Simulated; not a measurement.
in.yaml

```yaml
crystal:
  periodic: [false, false, false]
  atoms:
    - {symbol: Ga, position_ang: [-0.004090, -0.112019, 1.458563]}
    - {symbol: Ga, position_ang: [-0.004923, 0.175693, -0.883607]}
    - {symbol: O, position_ang: [0.043041, -0.332588, -2.671893]}
    - {symbol: H, position_ang: [-0.059736, 0.874725, 2.640101]}
basis:
  gaussian: {orbitals: cc-pVDZ}
magnetization: {spin_polarized: false, initial_magnetization: 3}
correlation: {method: ccsd_t, electrons: outside_noble_gas}
scf: {lower_state_search: off}
output: {forces: true}
```

```sh
$ dft run in.yaml --threads 1 --pin off --events-out ev --progress --plain --max-ram 2393MiB
```

Log:

```
these checks for a lower state are left out or cut short: starts, cluster_reference, orbital_swaps, neighbouring_geometries, increment
817 factors; integrals over basis functions are off by at most 7.8e-4 eV
mean field evaluation 1: about -106706.3835 eV, gradient 4.6e1 eV
mean field evaluation 2: about -106706.3927 eV, gradient 4.6e1 eV
mean field evaluation 4: about -106711.8565 eV, gradient 2.4e1 eV
mean field evaluation 8: about -106716.1129 eV, gradient 1.4e0 eV
mean field evaluation 16: about -106717.4627 eV, gradient 3.9e-1 eV
mean field evaluation 32: about -106717.5262 eV, gradient 3.8e-6 eV
mean field -106717.52616647 eV, -3921.7967508805 hartree, gradient 3.8e-6 eV, S^2 3.750000; 0 other end points of the search recorded, 0 dependent functions left out
29 core orbitals not correlated, not the lowest: weight in the atoms' cores, before any rotation towards them, 0.841 or more for the frozen orbitals, at most 0.262 for the correlated occupied ones
reference -106717.52616647 eV, -3921.7967508805 hartree; 8, 5 occupied and 36, 39 virtual orbitals, 817 factors
second order -6.40854024 eV of doubles, -0.12491912 eV of singles
cycle   1  -7.07303494 eV  change   -5.4e-1 eV  update   9.3e-2
cycle   2  -7.31988857 eV  change   -2.5e-1 eV  update   3.6e-2
cycle   3  -7.41648962 eV  change   -9.7e-2 eV  update   2.4e-2
cycle   4  -7.42195790 eV  change   -5.5e-3 eV  update   9.3e-3
...
cycle   2  -7.42365789 eV  change   -1.1e-8 eV  update   2.9e-7
cycle   3  -7.42365787 eV  change    1.7e-8 eV  update   2.9e-7
cycle   4  -7.42365788 eV  change   -1.2e-8 eV  update   2.9e-7
cycle   5  -7.42365790 eV  change   -1.5e-8 eV  update   2.8e-7
cycle   6  -7.42365792 eV  change   -2.5e-8 eV  update   2.6e-7
cycle   7  -7.42365793 eV  change   -7.3e-9 eV  update   2.3e-7
cycle   8  -7.42365790 eV  change    2.8e-8 eV  update   1.6e-7
cycle   9  -7.42365789 eV  change    1.3e-8 eV  update   8.9e-8
cycle  10  -7.42365788 eV  change    8.0e-9 eV  update   4.7e-8
cycle  11  -7.42365789 eV  change   -4.0e-9 eV  update   2.4e-8
perturbative correction -0.21310891 eV, -0.0078316079 hartree
the calculation of the forces begins
Total energy: -106725.16293327 eV, -3922.0773968839 hartree
Atom 0 at    -0.004090    -0.112019     1.458563 Å, force     0.028441    -0.555081    -0.072004 eV/Å
Atom 1 at    -0.004923     0.175693    -0.883607 Å, force    -0.004632     0.146650    -0.258306 eV/Å
Atom 2 at     0.043041    -0.332588    -2.671893 Å, force     0.003669    -0.062320    -0.181003 eV/Å
Atom 3 at    -0.059736     0.874725     2.640101 Å, force    -0.027477     0.470751     0.511312 eV/Å
Dipole moment:    -0.005744     0.055981     0.161840 e Å
Checks for a lower state left out: starts, cluster_reference, orbital_swaps, neighbouring_geometries, increment
```

Forces (eV/Å):
```
Ga   0.028 -0.555 -0.072
Ga  -0.005  0.147 -0.258
O    0.004 -0.062 -0.181
H   -0.027  0.471  0.511
```

Ran on 1 thread of Arm Neoverse V1, shared host: 26 s wall, 0.27 GiB peak host memory.
